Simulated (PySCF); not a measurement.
Structure problem from calculated spectra and properties.

Formula: C4H8O2.

- 1H NMR: chemical shifts (computed TMS as zero) by class: 5.64 (1 H), 2.10 (2 H), 1.48 (2 H), 0.97 (3 H) ppm [GIAO PBE0/pcSseg-1]
- Rotational structure: rotational constants A, B, C: 9.115, 1.842, 1.578 GHz [PBE0-D3(BJ)/def2-SVP]
- Valence photoelectron: vertical ionisation energy: 10.73 eV [ΔSCF CAM-B3LYP/def2-SVPD]
- Polarisability: 57.1 au [CAM-B3LYP/def2-SVPD]
- UV, first state: lowest singlet excitation: 5.96 eV (208 nm, f = 0.000) [TDDFT CAM-B3LYP/def2-SVPD]
- 13C NMR: chemical shifts (computed TMS as zero) by class: 177.0 (1 C), 35.4 (1 C), 19.8 (1 C), 15.1 (1 C) ppm [GIAO PBE0/pcSseg-1]
- UV, strongest line: among the 10 lowest singlet transitions: S7 at 9.07 eV (137 nm, f = 0.087) [TDDFT CAM-B3LYP/def2-SVPD]
- Dipole: 1.62 D [CAM-B3LYP/def2-SVPD]
- Triplet: lowest triplet excitation (Tamm–Dancoff): 5.45 eV [TDA CAM-B3LYP/def2-SVPD]

The electronic properties come from PySCF, for the isolated species, density fitting. Levels stand in brackets. One conformer (not necessarily the lowest) at the PBE0-D3(BJ)/def2-SVP geometry, without solvent, vibrations or thermal averaging. NMR values are class means; diastereotopic atoms form classes of their own.

Question: Propose a structure and show how it fits.

Answer: Numbering: `[CH3:1][CH2:2][CH2:3][C:4](=[O:5])[OH:6]`. Its formula, C4H8O2, gives 1 degree of unsaturation: 0 rings and 1 π bond in the structure found. 4 carbons fall into 4 classes; from least to most shielded: carboxylic acid carbon [C4] (177.0 ppm), sp3 carbon next to a carbonyl [C3] (35.4 ppm), chain CH2 carbon [C2] (19.8 ppm), methyl carbon [C1] (15.1 ppm). Hydrogen classes from least to most shielded: 1 H on an acid hydroxyl oxygen, O6 (5.64 ppm), 2 H on an sp3 carbon next to a carbonyl, C3 (2.10 ppm), 2 H on a chain CH2 carbon, C2 (1.48 ppm), 3 H on a methyl carbon, C1 (0.97 ppm). The first electron is taken from the HOMO, whose largest Löwdin shares are 0.66 on the acid carbonyl oxygen, 0.11 on the acid hydroxyl oxygen, 0.09 on the sp3 carbon next to a carbonyl and 0.09 on the carboxylic acid carbon. By its constants the optimised geometry is an asymmetric top. Structure: `CCCC(=O)O` (butyric acid). Computed isomers that give other values at the same levels: `CCOCC=O` (rotational constant A: 11.180 GHz; this holds for the one conformer computed); `CC(C)C(=O)O` (rotational constant A: 4.937 GHz; this holds for the one conformer computed); `CCC(=O)OC` (rotational constant A: 9.612 GHz; this holds for the one conformer computed). The assignments are read from this structure; whether some other isomer fits the data as well wasn't checked.

Shape of the structure used: `[CH3:1][CH2:2][CH2:3][C:4](=[O:5])[OH:6]`: C1–C2–C3–C4 -177°, C2–C3–C4–O5 6°, H–O6–C4–C3 -179°.

Wall times with 14 atoms in the input: PBE0/pcSseg-1 NMR shielding, 9.4 s; PBE0-D3(BJ)/def2-SVP geometry optimisation (4 runs), 22 to 38 s each; TDDFT CAM-B3LYP/def2-SVPD, 70 s. They ran on one thread of Intel Xeon Platinum 8488C or Intel Xeon at 2.6 GHz (where recorded). This isn't a like-for-like benchmark. Some hosts were shared with other jobs, which can slow a run.
